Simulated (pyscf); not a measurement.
**Four-centre exchange: `[OH3+]` + `[CH]#[CH]` -> `[CH]#[C][OH2+]` + `[H][H]`**

Gas phase, singlet surface, charge 1. Bonds broken: O1–H2, C5–H7. Bonds formed: O1–C5, H2–H7. PySCF, gas phase, ωB97X-D3(BJ)/def2-SVP geometries.

Transition state (Å):

```xyz
8

O     -1.4317    -0.7845     0.2280
H      0.6624    -0.5453    -0.0813
H     -1.8516    -1.4047    -0.4090
H     -2.1454    -0.2794     0.6775
C     -0.5087     0.1623    -0.5026
C     -0.6186     1.0045    -1.4000
H      0.5062     0.0597     0.4996
H     -0.3982     1.7710    -2.1310
```

One imaginary mode, 1317i cm⁻¹; descent along it reached the two sides named, in the forms told below.

```tsv
bond	change	reactant side (Å)	saddle	product side
O1–H2	breaks	1.068	2.130	3.1
C5–H7	breaks	1.083	1.430	3.2
O1–C5	forms	2.9	1.511	1.364
H2–H7	forms	2.461	0.853	0.760
```

Electronic energies relative to the separated reactants (eV):

```json
[
 {"level": "ωB97X-D3(BJ)/def2-TZVP", "barrier": "3.44", "reaction energy": "+1.88", "reverse barrier": "1.56"},
 {"level": "PBE/def2-TZVP", "barrier": "3.03", "reaction energy": "+1.82", "reverse barrier": "1.21"},
 {"level": "r²SCAN/def2-TZVP", "barrier": "3.26", "reaction energy": "+1.93", "reverse barrier": "1.33"},
 {"level": "B3LYP-D3(BJ)/def2-TZVP", "barrier": "3.34", "reaction energy": "+1.85", "reverse barrier": "1.50"},
 {"level": "PBE0-D3(BJ)/def2-TZVP", "barrier": "3.24", "reaction energy": "+1.89", "reverse barrier": "1.35"},
 {"level": "M06-2X/def2-TZVP", "barrier": "3.47", "reaction energy": "+1.82", "reverse barrier": "1.65"},
 {"level": "ωB97M-D3(BJ)/def2-TZVP", "barrier": "3.45", "reaction energy": "+1.93", "reverse barrier": "1.53"},
 {"level": "HF/def2-TZVP", "barrier": "4.31", "reaction energy": "+2.08", "reverse barrier": "2.22"}
]
```

With ωB97M-D3(BJ)/def2-TZVP energies and thermal terms (ideal gas, 1 atm, RRHO with modes under 100 cm⁻¹ raised to 100, one conformer, R ln 2 for chiral ones without a mode under 150 cm⁻¹), in eV:

```
T (K)   ΔH‡   ΔG‡     ΔH     ΔG
-----  ----  ----  -----  -----
298    3.29  3.65  +1.75  +1.77
600    3.30  4.01  +1.78  +1.77
900    3.33  4.35  +1.81  +1.76
1200   3.36  4.69  +1.84  +1.73
```

On the reactant side the descent ends in a bound adduct (not fully relaxed), 0.90 eV under the separated species and 4.33 eV under the saddle at ωB97X-D3(BJ)/def2-TZVP. At the saddle there is also a short C–H contact that neither side keeps. HC≡C–OH₂⁺ lies 3.66 eV over its isomer H₃C–C⁺=O (electronic energy, ωB97M-D3(BJ)/def2-TZVP). This is the saddle that the search found; another between the same sides may lie lower.
